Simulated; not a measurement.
System: CH₃F, charge 0, singlet. CH3F (SMILES CF).
B3LYP-D3(BJ)/def2-TZVP minimum from the program:
```
C
F 1 1.3893
H 1 1.0909 2 108.82
H 1 1.0909 3 110.11 2 -119.20
H 1 1.0909 3 110.11 4 -121.60
```
Charge 0, spin multiplicity 1.

Total energies in hartree. Open shells are spin-unrestricted; no spin-orbit coupling. Correlated methods leave the cores frozen. No relativity. For partners of very few electrons the exact lower level stands in for a higher one.

```tsv
species	HF/cc-pVTZ	CCSD(T)/cc-pVTZ	HF/cc-pVQZ	CCSD(T)/cc-pVQZ	CCSDT(Q)/cc-pVTZ
1: CH3F (fluoromethane, SMILES CF)	-139.09412	-139.55789	-139.10577	-139.60338	-139.55864
2: C (triplet)	-37.69157	-37.78076	-37.69331	-37.78654	-37.78126
3: F (doublet)	-99.40552	-99.62036	-99.41377	-99.65026	-99.62061
4: H (doublet)	-0.49981	-0.49981	-0.49995	-0.49995	-0.49981
```

Q: Work out the enthalpy of formation at 298 K (by atomisation, with harmonic B3LYP-D3(BJ) thermal terms and the atoms' measured values of the G2/97 table; no spin-orbit terms) in kJ/mol: take Hartree-Fock from cc-pVQZ, extrapolate the CCSD(T) correlation energy as X^-3 (X = 3, 4), and add CCSDT(Q) - CCSD(T) in cc-pVTZ. The further terms named in the bracket sum to +0.58322 hartree. 1 hartree = 2625.5 kJ/mol.

A: 
Species 1: correlation (64·(-0.49761) - 27·(-0.46377))/37 = -0.52230; step -0.00075; E1 = -139.10577 + (-0.52230) + (-0.00075) = -139.62882
Species 2: correlation (64·(-0.09323) - 27·(-0.08919))/37 = -0.09618; step -0.00050; E2 = -37.69331 + (-0.09618) + (-0.00050) = -37.78999
Species 3: correlation (64·(-0.23649) - 27·(-0.21484))/37 = -0.25229; step -0.00025; E3 = -99.41377 + (-0.25229) + (-0.00025) = -99.66631
Species 4: correlation (64·(0.00000) - 27·(0.00000))/37 = 0.00000; step +0.00000; E4 = -0.49995 + (0.00000) + (+0.00000) = -0.49995
+1·E1 -1·E2 -1·E3 -3·E4 +0.58322 = -0.08945 hartree = -234.9 kJ/mol. Measured: -56.5 kcal/mol, -236.6 kJ/mol (Active Thermochemical Tables 1.112 (ions: stationary electron), as tabulated in the package chemicals); atomic spin-orbit terms, which the calculations lack, would raise the computed values. The composite differs from it by +1.7 kJ/mol; core, relativistic and spin-orbit terms are not in it.
